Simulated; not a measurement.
Cartesian coordinates in Å:
```
C 1.504 -1.882 -1.062
C 0.586 -1.317 0.007
C 0.251 0.147 -0.217
C -0.715 0.721 0.808
C -0.936 2.209 0.616
O -1.949 0.019 0.810
H 2.451 -1.336 -1.103
H 1.736 -2.934 -0.877
H 1.044 -1.814 -2.052
H -0.343 -1.892 0.048
H 1.054 -1.428 0.992
H 1.171 0.744 -0.208
H -0.184 0.280 -1.219
H -0.307 0.546 1.810
H 0.000 2.763 0.715
H -1.645 2.588 1.355
H -1.339 2.412 -0.382
H -2.377 0.174 -0.038
```

The species carries charge 0 and has multiplicity 1.

**Question.** List the PBE/def2-TZVPP orbital energies in eV. (Estimate.)

**Answer.** Computed: Occupied: -510.03, -270.13, -268.71, -268.63, -268.61, -268.50, -25.45, -19.73, -18.49, -16.77, -14.93, -14.34, -11.86, -11.62, -10.78, -10.58, -9.93, -9.56, -9.23, -8.63, -8.40, -7.89, -7.71, -7.40, -6.11. Lowest empty: 0.16, 0.82, 1.05, 1.45, 1.89, 2.08, 2.52, 2.53.
